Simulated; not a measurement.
in.yaml

```yaml
crystal:
  periodic: [false, false, false]
  atoms:
    - {symbol: Al, position_ang: [0.000000, 0.033682, 0.621048]}
    - {symbol: C, position_ang: [0.000000, -0.124908, -1.222629]}
    - {symbol: H, position_ang: [0.000000, 0.586788, -2.055880]}
basis:
  gaussian: {orbitals: cc-pVTZ, fitting: {mean_field: def2-universal-jkfit}}
correlation: {active_space: {window: {electrons: 2, orbitals: 2}}}
magnetization: {spin_polarized: true, initial_magnetization: 0}
```

```sh
$ dft run in.yaml --threads 1 --pin off --events-out ev --progress --plain --max-ram 2393MiB
```

(1) One thing in this input was set wrong on purpose, beside settings that are merely unusual. What is the gravest fault, and what does the program do?

## Answers

(1) Active space on unrestricted orbitals. How the run ends: refused.
```
Error: invalid value for `correlation.active_space`: it starts from restricted Hartree–Fock orbitals; set hamiltonian.xc: hf without magnetization.spin_polarized
```

The run behind this (3 atoms in its input) lasted 0.03 s of wall time on one thread of Arm Neoverse V1. The host was shared with other jobs. The program was a development build.
